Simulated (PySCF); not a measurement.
Isomers of C3H6O. Gas-phase values, no solvent. One relaxed conformer stands for each flexible species; it need not be the lowest. Strings in code marks are SMILES.

All values below come from B3LYP-D3(BJ)/def2-TZVP (PySCF). B3LYP has the VWN-RPA correlation part, as in Gaussian. Delta-SCF ions had no search for a lower state. Excitations are Tamm–Dancoff values on a coarser integration grid. The basis has no diffuse functions, so Rydberg states are missing or too high.

```csv
species,HOMO (eV),T1 excitation (TDA) (eV),vertical ionisation energy (Delta-SCF) (eV)
`CC(C)=O`,-6.99,3.88,9.62
`C1CCO1`,-6.92,6.43,9.58
`C/C=C/O` (C–C–O–H torsion 180°),-6.11,4.24,8.63
`C/C=C\O` (C–C–O–H torsion 0°),-6.25,4.41,8.81
`C=COC` (C–C–O–C torsion 0°),-6.50,4.50,9.03
`C1CC1O` (H–O–C–C torsion 37°),-6.90,6.21,9.52
`C[C@@H]1CO1`,-7.51,7.41,10.22
```
